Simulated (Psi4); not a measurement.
# B3LYP/cc-pVQZ (density fitting, sweep point 3) run of PNH4 (SMILES N=[PH3])

What is the vertical singlet–triplet gap of PNH4 at B3LYP/cc-pVQZ (density fitting, sweep point 3)? 

The results are computed with Psi4 1.11.

### 1 Starting point

The species is PNH4 (6 atoms), meant as a singlet with charge 0. As SMILES, `N=[PH3]`. Geometry: relaxed at GFN2-xTB.

Bond lengths: N1–P2 1.541 Å, N1–H3 1.008 Å, P2–H4 1.400 Å, P2–H5 1.400 Å, P2–H6 1.376 Å. Angles: N1–P2–H4 122.7°, N1–P2–H5 122.7°, N1–P2–H6 107.3°, P2–N1–H3 115.5°, H4–P2–H5 97.9°, H4–P2–H6 101.3°, H5–P2–H6 101.2°.

### 2 A single-point energy at B3LYP/cc-pVQZ (density fitting, sweep point 3)

File job.py:

```python
import psi4

psi4.set_memory(1600000000)
psi4.set_num_threads(1)
psi4.core.set_output_file('h4np.out', False)

m = psi4.geometry("""
0 1
N      0.614450    -0.712610     0.868100
P     -0.156770     0.225050    -0.081540
H      1.035260    -1.519270     0.433750
H     -1.299680    -0.179570    -0.781270
H      0.465280     0.930830    -1.118320
H     -0.658550     1.255570     0.679280
symmetry c1
""")

psi4.set_options(dict(basis='cc-pVQZ', puream=True, scf_type='df', dft_radial_points=99, dft_spherical_points=590))

e, wfn = psi4.energy('b3lyp', molecule=m, return_wfn=True)
print(f'b3lyp energy: {e:.10f} Eh')
```

Started as:

```
python job.py
```

h4np.out:

```text
[...]
  Running in c1 symmetry.
[...]
  Nuclear repulsion =   66.191009531758780
[...]
  Multiplicity = 1
[...]
  Nalpha       = 13
  Nbeta        = 13
[...]
    Number of basis functions: 234
[...]
   @DF-RKS iter   1:  -398.16999796201799    1.96096e-01   3.96468e-03 ADIIS/DIIS
[...]
   @DF-RKS iter   8:  -398.53308226104468   -8.63737e-08   5.67332e-07 DIIS
[...]
    Orbital Energies [Eh]
    ---------------------
    Doubly Occupied:
       1A    -77.151629     2A    -14.256417     3A     -6.608365
       4A     -4.771640     5A     -4.771047     6A     -4.768887
       7A     -0.846239     8A     -0.644943     9A     -0.471957
      10A     -0.431713    11A     -0.416115    12A     -0.277167
      13A     -0.242576
[...]
  @DF-RKS Final Energy:  -398.53308226104468
   => Energetics <=
    Nuclear Repulsion Energy =             66.1910095317587803
    One-Electron Energy =                -679.8699955769866392
    Two-Electron Energy =                 240.7360278961070037
    DFT Exchange-Correlation Energy =     -25.5901241119238172
    Empirical Dispersion Energy =           0.0000000000000000
    VV10 Nonlocal Energy =                  0.0000000000000000
    Total Energy =                       -398.5330822610446830
[...]
 Multipole Moments:
 ------------------------------------------------------------------------------------
     Multipole            Electronic (a.u.)      Nuclear  (a.u.)        Total (a.u.)
 ------------------------------------------------------------------------------------
 L = 1.  Multiply by 2.5417464519 to convert [e a0] to [Debye]
 Dipole X            :          0.0583020           -0.4762264           -0.4179245
 Dipole Y            :         -0.0251740            0.3972499            0.3720758
 Dipole Z            :          0.2240061           -1.1746566           -0.9506505
 Magnitude           :                                                    1.1031036
[...]
```

The script printed:

```text
b3lyp energy: -398.5330822610 Eh
```

It took 21 s on 1 thread of Intel Xeon 6975P-C (Granite Rapids), shared host; peak memory 1.4 GiB.

### 3 The triplet, same level

File run.py:

```python
import psi4

psi4.set_memory(1600000000)
psi4.set_num_threads(1)
psi4.core.set_output_file('output.dat', False)

geom = psi4.geometry("""
0 3
N      0.614450    -0.712610     0.868100
P     -0.156770     0.225050    -0.081540
H      1.035260    -1.519270     0.433750
H     -1.299680    -0.179570    -0.781270
H      0.465280     0.930830    -1.118320
H     -0.658550     1.255570     0.679280
units angstrom
symmetry c1
""")

options = {'basis': 'cc-pVQZ', 'reference': 'uks', 'puream': True, 'scf_type': 'df', 'dft_radial_points': 99, 'dft_spherical_points': 590, 'maxiter': 150}
psi4.set_options(options)

e_tot = psi4.energy("b3lyp", molecule=geom)
print(f'b3lyp energy: {e_tot:.10f} Eh')
```

Started as:

```
python run.py
```

output.dat:

```text
[...]
  Running in c1 symmetry.
[...]
  Nuclear repulsion =   66.191009531758780
[...]
  Multiplicity = 3
[...]
  Nalpha       = 14
  Nbeta        = 12
[...]
    Number of basis functions: 234
[...]
   @DF-UKS iter   1:  -398.08868615146707    2.77407e-01   3.25175e-03 ADIIS/DIIS
[...]
   @DF-UKS iter   9:  -398.35566989506702   -1.60899e-07   4.13353e-07 DIIS
[...]
   @S^2 Observed:                2.005206223E+00
[...]
    Orbital Energies [Eh]
    ---------------------
    Alpha Occupied:
       1A    -77.156834     2A    -14.360433     3A     -6.615063
       4A     -4.777945     5A     -4.777596     6A     -4.775955
       7A     -0.942546     8A     -0.675168     9A     -0.530062
      10A     -0.463603    11A     -0.443114    12A     -0.354912
      13A     -0.352940    14A     -0.080532
    Alpha Virtual:
      15A      0.005476    16A      0.027474    17A      0.035783
      18A      0.049535    19A      0.113099    20A      0.117014
      21A      0.173732    22A      0.178968    23A      0.193018
      24A      0.214407    25A      0.214949    26A      0.261907
[...]
  @DF-UKS Final Energy:  -398.35566989506702
   => Energetics <=
    Nuclear Repulsion Energy =             66.1910095317587803
    One-Electron Energy =                -678.8891254589232176
    Two-Electron Energy =                 239.8863471357383332
    DFT Exchange-Correlation Energy =     -25.5439011036409589
    Empirical Dispersion Energy =           0.0000000000000000
    VV10 Nonlocal Energy =                  0.0000000000000000
    Total Energy =                       -398.3556698950670238
[...]
 Multipole Moments:
 ------------------------------------------------------------------------------------
     Multipole            Electronic (a.u.)      Nuclear  (a.u.)        Total (a.u.)
 ------------------------------------------------------------------------------------
 L = 1.  Multiply by 2.5417464519 to convert [e a0] to [Debye]
 Dipole X            :          0.3907619           -0.4762264           -0.0854645
 Dipole Y            :         -0.3217259            0.3972499            0.0755239
 Dipole Z            :          0.9832852           -1.1746566           -0.1913714
 Magnitude           :                                                    0.2227803
[...]
```

On the terminal:

```text
b3lyp energy: -398.3556698951 Eh
```

It took 38 s on 1 thread of Intel Xeon 6975P-C (Granite Rapids), shared host; peak memory 1.4 GiB.

### 4 Summary of results

Level: B3LYP/cc-pVQZ (density fitting, sweep point 3).

| quantity | value |
| --- | --- |
| singlet: total energy | -398.53308 Eh |
| singlet: dipole moment | 2.80 D |
| singlet: HOMO energy | -6.60 eV |
| singlet: LUMO energy | -0.07 eV |
| singlet: HOMO–LUMO gap | 6.53 eV |
| triplet: total energy | -398.35567 Eh |
| triplet: dipole moment | 0.57 D |
| triplet: HOMO energy (highest over α and β) | -2.19 eV |
| triplet: ⟨S²⟩ | 2.005 |
| vertical energy of the triplet above the singlet | 4.828 eV |

**Reading.** At this shape the triplet lies 4.83 eV (466 kJ/mol) above the singlet.
